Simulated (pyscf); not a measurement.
Structures and frequencies: ωB97X-D3(BJ)/def2-SVP in PySCF.

Task: PBE/def2-TZVP puts the barrier of CH₄ + :HSi–Cl [singlet] → H₃C–Si:–Cl [singlet] + H₂ (four-centre exchange; singlet surface; C–H, H–Si broken, C–Si, H–H formed) at 19.8 kcal/mol and the reaction energy at +3.4 kcal/mol, from the separated reactants. What do r²SCAN/def2-TZVP, PBE0-D3(BJ)/def2-TZVP, ωB97M-D3(BJ)/def2-TZVP give on the same structures?

Result: r²SCAN: ΔE‡ = 20.4 kcal/mol, ΔE = +2.6 kcal/mol; PBE0-D3(BJ): ΔE‡ = 20.9 kcal/mol, ΔE = +3.2 kcal/mol; ωB97M-D3(BJ): ΔE‡ = 26.6 kcal/mol, ΔE = +3.6 kcal/mol. PBE's barrier lies under all of them, by 0.5 to 6.7 kcal/mol. Its reaction energy lies within 0.8 kcal/mol of all of them. At the saddle there is also a short H–Si contact that neither side keeps. One saddle was located; it need not be the lowest between these sides.
